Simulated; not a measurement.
in.yaml

```yaml
crystal:
  periodic: [false, false, false]
  atoms:
    - {symbol: Ga, position_ang: [0.000000, 0.000000, 0.000000]}
    - {symbol: H, position_ang: [0.652504, 0.664105, 1.353869]}
    - {symbol: H, position_ang: [-0.662515, -0.654094, 1.353881]}
    - {symbol: H, position_ang: [-0.654085, 0.652495, -1.358743]}
    - {symbol: H, position_ang: [0.664096, -0.662506, -1.349007]}
basis:
  gaussian: {orbitals: cc-pVDZ}
total_charge: 1
correlation: {method: sc_nevpt2, electrons: valence, active_space: {window: {electrons: 2, orbitals: 2}, states: [{multiplicity: 1, weights: [1, 1]}], root: 2}}
scf: {lower_state_search: off}
```

```sh
$ dft run in.yaml --threads 1 --pin off --events-out ev --progress --plain --max-ram 2393MiB
```

Task: How does this run end?

Result: Refused. The input was made wrong on purpose (root beyond the states), so the run isn't a sound calculation of what was asked.
```
Error: the active space averages no state 2, counted from zero
```

Timing: the calculation behind this (5 atoms in its input) lasted 0.03 s of wall time on one thread of Arm Neoverse V1. The host was shared, and the program was a development build.
